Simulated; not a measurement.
# AlNH (quartet): trial inputs and their diagnosis at distance Al1–H3 = 1.988 Å

3 inputs are run for AlNH (quartet) as typed; the log has to tell whether the result can be used and what must change.

Program: an electronic-structure code, Gaussian basis. Level of theory: the settings change from run to run. These are calculated values, not measurements.

13 further runs of the same task are left out: 10 that didn't finish, 3 set aside as unsound or not needed.

## (1) The system

The geometry derives from a PBE0/def2-TZVP stationary point (not a proven minimum). One bond is set to the value named and the two fragments are kept rigid.

3 atoms, charge 0, spin multiplicity 4.

Atoms are counted from 1 here; the program's logs count them from 0.

Bond lengths: Al1–N2 1.919 Å.

## (2) Input 1

Contents of in.yaml:

```yaml
crystal:
  periodic: [false, false, false]
  atoms:
    - {symbol: Al, position_ang: [0.000000, -0.112568, 0.613074]}
    - {symbol: N, position_ang: [0.000000, 0.099620, -1.294094]}
    - {symbol: H, position_ang: [0.000000, 1.628959, 1.571838]}
basis:
  gaussian: {orbitals: 6-31G}
magnetization: {spin_polarized: false, initial_magnetization: 3}
correlation: {method: ccsd(t), electrons: outside_noble_gas}
```

Command:

```bash
$ dft run in.yaml --threads 1 --pin off --events-out ev --progress --plain --max-ram 2393MiB
```

Output:

```text
Error: YAML parse error: error: line 10 column 23: unknown variant `ccsd(t)`, expected one of mp2, rpa, ccsd, ccsd_t, bccd, bccd_t, ccsdt, ccsdt_q, ccsdt_q_b, ccsdtq, fci, sc_nevpt2, fic_nevpt4_sd, fic_mrcisd_q, fic_mrcisd_q_relaxed
  --> <input>:10:23
   |
 8 |   gaussian: {orbitals: 6-31G}
 9 | magnetization: {spin_polarized: false, initial_magnetization: 3}
10 | correlation: {method: ccsd(t), electrons: outside_noble_gas}
   |                       ^ unknown variant `ccsd(t)`, expected one of mp2, rpa, ccsd, ccsd_t, bccd, bccd_t, ccsdt, ccsdt_q, ccsdt_q_b, ccsdtq, fci, sc_nevpt2, fic_nevpt4_sd, fic_mrcisd_q, fic_mrcisd_q_relaxed
```

Wall time 0.03 s (1 thread of Intel Xeon 6975P-C, shared host).

What is wrong: The run was refused. The method's name isn't one that the program knows. To mend it, name one from the list in the message.

## (3) Input 2

Contents of in.yaml:

```yaml
crystal:
  periodic: [false, false, false]
  atoms:
    - {symbol: Al, position_ang: [0.000000, 0.099620, -1.294094]}
    - {symbol: N, position_ang: [0.000000, 0.099620, -1.294094]}
    - {symbol: H, position_ang: [0.000000, 1.628959, 1.571838]}
basis:
  gaussian: {orbitals: "6-31G*"}
magnetization: {spin_polarized: false, initial_magnetization: 3}
correlation: {method: ccsdt_q, electrons: outside_noble_gas}
scf: {omitted_lower_state_checks: [cluster_reference]}
```

The command is unchanged.

Output:

```text
Error: two nuclei lie on one point
```

Run time: 0.03 s. Hardware: 1 thread of Intel Xeon 6975P-C, shared host.

What is wrong: The run was refused. One atom lies on top of another. The shortest distance is 0.00 Å, against 1.92 Å in the geometry of step 1. Fix: restore its position.

## (4) Input 3

Contents of in.yaml:

```yaml
crystal:
  periodic: [false, false, false]
  atoms:
    - {symbol: Al, position_ang: [0.000000, -0.112568, 0.613074]}
    - {symbol: N, position_ang: [0.000000, 0.099620, -1.294094]}
    - {symbol: H, position_ang: [0.000000, 1.628959, 1.571838]}
basis:
  gaussian: {orbitals: 6-31G}
correlation: {method: fic_mrcisd_q, electrons: outside_noble_gas, active_space: {window: {electrons: 5, orbitals: 5}}}
magnetization: {spin_polarized: true, initial_magnetization: 3}
```

Launched as before.

Output:

```text
Error: invalid value for `correlation.active_space`: it starts from restricted Hartree–Fock orbitals; set hamiltonian.xc: hf without magnetization.spin_polarized
```

Run time: 0.03 s. Hardware: 1 thread of Intel Xeon 6975P-C, shared host.

What is wrong: The run was refused. An active space is asked on unrestricted orbitals. To mend it, drop spin_polarized: true.

## (5) Summary

```
input                    level    ended                                               cause    time
    1          'ccsd(t)'/6-31G  refused  the method's name isn't one that the program knows  0.03 s
    2  CCSDT(Q) on ROHF/6-31G*  refused                     one atom lies on top of another  0.03 s
    3      MRCISD+Q(5,5)/6-31G  refused   an active space is asked on unrestricted orbitals  0.03 s
```

3 refused.
